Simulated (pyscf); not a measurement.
A first-order saddle from PySCF, ωB97X-D3(BJ)/def2-SVP:

```
O
H 1 0.9714
C 1 1.9208 2 127.05
H 3 1.0907 1 114.77 2 112.54
H 3 1.0907 4 114.76 1 -135.84
H 3 1.0964 4 112.92 5 -131.37
Os 1 1.9311 2 123.30 6 -179.56
O 7 1.6856 1 116.15 2 74.49
O 7 1.6858 8 119.95 1 148.38
O 7 1.7856 8 110.36 9 130.09
```
Charge 0, spin multiplicity 1.

Surface: singlet, charge 0. Lowest wavenumbers (cm⁻¹): 599i, 101, 157, 203, 239.

Q: What reaction is this the transition state of?

A: O=Os(=O)=O [singlet] + H₃C–OH ⇌ H₃C–O–Os(=O)(=O)–OH [singlet], an addition across a multiple bond or ene-type step read from left to right: C–O broken and C–O, O–Os formed. At ωB97M-D3(BJ)/def2-TZVP it lies +46.5 kcal/mol from the left side and +67.8 kcal/mol from the right (each side as separated species at their lowest minima found). On the reactant side the descent ends in a complex (not fully relaxed), 4.1 kcal/mol under the separated species and 49.3 kcal/mol under the saddle at ωB97X-D3(BJ)/def2-TZVP. On the product side the descent ends in a point that may be a rotor saddle (no frequency run), 6.5 kcal/mol over the lowest minimum found and 63.7 kcal/mol under the saddle at ωB97X-D3(BJ)/def2-TZVP. The other spin state of H₃C–O–Os(=O)(=O)–OH [singlet] is not in these data. This is the saddle that the search found; another between the same sides may lie lower. Elements past Kr carry the def2 core potentials, without spin-orbit coupling.
